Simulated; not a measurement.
The structure below was handed to an optimiser as a first guess. CH3, start shape: pyramidal, angles summing to 284°.

```xyz
4

C      0.0000     0.0000     0.4217
H      0.8998     0.0000    -0.1406
H     -0.4499     0.7792    -0.1406
H     -0.4499    -0.7792    -0.1406
```
Charge 0, spin multiplicity 2.

Calculation: CAM-B3LYP/def2-TZVP, unrestricted as run.

After 6 energy evaluations the energy has fallen by 31.8 kcal/mol and the intended bonds are there, in a shape that is trigonal planar. The end point (D3h): minimum.

Final distances C1–H2 1.078 Å, C1–H3 1.078 Å, C1–H4 1.078 Å; angles at C1 120, 120, 120°.

At the end point <S²> = 0.75. Bonds are judged by distance (1.2 times the sum of covalent radii, 1.32 for bridging hydrogen, 1.5 where pieces are held stiffly; atoms across a flat four-ring of two O, N, S or halogen bridges, and doubly bridged s-block atoms, are not joined).
